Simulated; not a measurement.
C$_{3}$H$_{4}$O, SMILES `OC1C=C1`. The species carries charge 0 and has multiplicity 1.

```xyz
8

O    -0.675    1.350    0.407
C     0.278    0.333    0.227
C     0.234   -0.414   -1.036
C    -0.160   -1.066    0.013
H    -0.706    1.573    1.341
H     1.229    0.562    0.712
H     0.377   -0.375   -2.103
H    -0.578   -1.963    0.439
```

List the harmonic frequencies (cm⁻¹, unscaled) at PBE0-D4/def2-TZVP. (Best estimate.)

Computed: 177, 442, 467, 678, 868, 903, 925, 1013, 1063, 1073, 1202, 1302, 1402, 1720, 3078, 3259, 3302, 3860.

Is this a minimum?

Yes, all 18 modes are real.

Give the ideal-gas thermochemistry at 298.15 K and 1 bar (rigid rotor, harmonic oscillator; point group C1, symmetry number 1).

Zero-point energy 159.9 kJ/mol; H(298) − E = 173.9 kJ/mol; entropy 277.3 J/(mol·K), of which translation 159.1, rotation 97.3, vibration 20.9; G(298) − E = 91.2 kJ/mol.

And at 400, 500, 600, 800 and 1000 K?


| T (K) | H − E (kJ/mol) | S (J/mol/K) | G − E (kJ/mol) |
| --- | --- | --- | --- |
| 400 | 181.7 | 299.8 | 61.8 |
| 500 | 191.0 | 320.4 | 30.8 |
| 600 | 201.5 | 339.6 | -2.3 |
| 800 | 225.3 | 373.7 | -73.7 |
| 1000 | 251.8 | 403.2 | -151.4 |

Wall-clock times of runs on this molecule (8 atoms): PBE0-D4/def2-TZVP relaxation, 23 s; PBE0-D4/def2-TZVP vibrational analysis, 1.7 min. They ran on 2 threads of Intel Xeon Platinum 8375C. The hosts were shared, so the times are rough. The program was a development build.
